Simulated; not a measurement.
A nudged elastic band was laid between two geometries of ClH3Si + FH (7 atoms, charge 0, multiplicity 1).

Theory: RKS PBE0-D4/def2-SVP.

- movable images: 5
- climbing image: yes
- spring: 5.0 eV/Å²
- optimiser: quadratic models (default)
- start path: through a guess of the saddle point
- force threshold: 0.03 eV/Å
- iteration limit: 60
- end points: relaxed

Image 0:

```xyz
7
Properties=species:S:1:pos:R:3
Si -0.241 -0.260 -0.036
H -0.543 -0.462 1.402
Cl 1.841 -0.174 -0.265
H -0.820 0.998 -0.568
H -0.696 -1.427 -0.837
F 0.985 2.055 1.590
H 1.636 1.576 1.130
```

Image 6:

```xyz
7
Properties=species:S:1:pos:R:3
Si 0.014 0.452 -0.656
H 0.813 -0.257 3.067
Cl 1.875 -0.230 -1.173
H -0.604 1.115 -1.829
H -0.790 -0.671 -0.119
F 0.178 1.560 0.514
H 0.676 0.338 2.613
```

Q: What changes between the two ends?

A: Bonds broken: Si1–H2, F6–H7. Bonds formed: Si1–F6, H2–H7. ClH3Si + FH becomes ClFH2Si + H2.

Q: Give the energies along the band, and the barrier.

A: The forces met the threshold. The highest image is number 3 of 0 to 6, 1.44 eV above the first end and 2.30 eV above the last; the last end lies 0.87 eV below the first. Neighbouring images differ by up to 2.1 eV, so the band resolves the path poorly. A vibrational analysis at the climbing image gives one clearly imaginary mode, 1102i cm⁻¹: a first-order saddle point. The orbitals stay closed-shell, which can raise the energy where a bond breaks towards radicals; this wasn't checked here.

```json
{"image": "0", "path coordinate (Å)": "0.00", "energy (eV)": "0.00", "Si1–H2 (Å)": "1.48", "F6–H7 (Å)": "0.93", "Si1–F6 (Å)": "3.08"}
{"image": "1", "path coordinate (Å)": "0.92", "energy (eV)": "0.14", "Si1–H2 (Å)": "1.49", "F6–H7 (Å)": "0.92", "Si1–F6 (Å)": "3.00"}
{"image": "2", "path coordinate (Å)": "1.84", "energy (eV)": "0.36", "Si1–H2 (Å)": "1.51", "F6–H7 (Å)": "0.93", "Si1–F6 (Å)": "2.66"}
{"image": "3", "path coordinate (Å)": "2.75", "energy (eV)": "1.44", "Si1–H2 (Å)": "1.70", "F6–H7 (Å)": "1.16", "Si1–F6 (Å)": "1.93"}
{"image": "4", "path coordinate (Å)": "4.21", "energy (eV)": "-0.68", "Si1–H2 (Å)": "2.79", "F6–H7 (Å)": "2.05", "Si1–F6 (Å)": "1.62"}
{"image": "5", "path coordinate (Å)": "5.66", "energy (eV)": "-0.87", "Si1–H2 (Å)": "3.94", "F6–H7 (Å)": "2.45", "Si1–F6 (Å)": "1.62"}
{"image": "6", "path coordinate (Å)": "7.12", "energy (eV)": "-0.87", "Si1–H2 (Å)": "3.87", "F6–H7 (Å)": "2.48", "Si1–F6 (Å)": "1.62"}
```

Q: What is the geometry of the highest image?

A: 
```xyz
7
Properties=species:S:1:pos:R:3:forces:R:3
Si 0.204 0.159 -0.035 0.00 0.01 -0.01
H -0.347 0.041 1.572 0.00 0.00 0.01
Cl 2.013 -0.133 -1.005 0.00 0.00 0.00
H -0.689 1.151 -0.673 0.00 0.00 0.00
H -0.370 -1.211 -0.194 0.00 0.00 0.00
F 1.060 1.472 1.088 0.00 -0.01 0.00
H 0.293 0.827 1.663 0.00 0.00 0.01
```

The band took 28 iterations and about 4 core-minutes.

Run time: 4.4 min on 1 thread of Arm Neoverse V1 (shared host), peak memory 0.13 GiB.
